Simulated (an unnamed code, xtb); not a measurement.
Dimer: HF (SMILES F) (first 2 atoms) with CH4 (SMILES C); geometry from B3LYP-D3(BJ)/def2-TZVP.
(charge 0, multiplicity 1):
```xyz
7

F     -0.3093    -0.0240    -0.3173
H     -0.2490    -0.0113     0.6076
C     -0.0413    -0.0322     2.8911
H     -0.2445     0.9842     2.5513
H      0.0362    -0.0256     3.9767
H     -0.8561    -0.6979     2.6042
H      0.9016    -0.3884     2.4751
```

Interaction energies are E(AB) − E(A) − E(B) at the monomers' geometry in the complex; basis-set methods are counterpoise corrected.

Frozen-core correlation. CBS: X⁻³ extrapolation of the correlation energy, Hartree–Fock from the larger set.

Run with the unnamed code (Gaussian orbitals); xtb for the GFN methods. Each number belongs to the level named beside it.

Problem. Estimate the interaction energy that revPBE/def2-TZVPPD returns for this input.

Solution. -2 kJ/mol

Problem. Predict the interaction energy from GFN-FF.

Solution. 3 kJ/mol

Problem. Estimate the interaction energy that MP2/CBS(aug-cc-pVTZ, aug-cc-pVQZ) + ΔCCSD(T)/aug-cc-pVTZ returns for this input.

Solution. -7 kJ/mol

The unnamed code is a program for electronic structure.
